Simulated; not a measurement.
System: HgO (Pnma, No. 62). Method: r²SCAN0 (PAW).

Settings: plane-wave cutoff 520 eV, 4×4×6 k mesh (along the axes of the cell as run), Fermi–Dirac smearing 0.01 eV, scalar-relativistic PAW data made under PBE.

Cell (relaxed with PBEsol):

Space group Pnma (No. 62); a = 6.6139 Å, b = 5.5560 Å, c = 3.5807 Å, α = β = γ = 90.00°

| atom | site | symmetry | x | y | z |
|---|---|---|---|---|---|
| Hg | 4c | .m. | 0.3850 | 0.2500 | 0.2528 |
| O | 4c | .m. | 0.1366 | 0.2500 | 0.9229 |

**Question.** Give the computed band gap, smallest direct gap on the k points sampled and Γ–Γ gap.

**Answer.** 
- band gap = 3.45 eV
- smallest direct gap on the k points sampled = 4.02 eV
- Γ–Γ gap = 4.18 eV

Note: cell and atoms aren't relaxed at this level (largest force component 0.24 eV/Å, pressure -1.2 GPa); the cell has widely spaced layers and the level no dispersion term, so their spacing and the moduli can rest on weak binding.

Spin–orbit coupling is not included.

Static lattice: no zero-point or thermal effects.
